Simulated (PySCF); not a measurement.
Gas-phase reaction: 3 AlH + 3 C5H6 (cyclopentadiene) ⇌ 3 AlCH3 + 2 C6H6

Energies from PySCF, thermal terms from the rigid-rotor harmonic-oscillator model, ideal gas at 1 bar. † marks an energy on the PBE0/def2-TZVP geometry and frequencies; other levels use their own. MP2 freezes the core. 6-31G* has spherical d functions here. All species are closed-shell singlets. AlCH3: computed as isolated molecules; such fragments, hydroxides, amides, oligomers or adducts are transient or little studied in the gas. MP2 isn't extrapolated to the basis-set limit.

HF/def2-TZVP† gives ΔH°(298 K) = -433 kJ.

What do BLYP/def2-TZVP†, MP2/def2-SVP†, HF/6-31G* give?

BLYP/def2-TZVP†: -465 kJ; MP2/def2-SVP†: -467 kJ; HF/6-31G*: -435 kJ. For scale, ΔH°(298 K) is -433 kJ at this level, -451 kJ at ωB97M-V/def2-TZVP†, and runs from -492 to -188 kJ over the 18 levels computed.
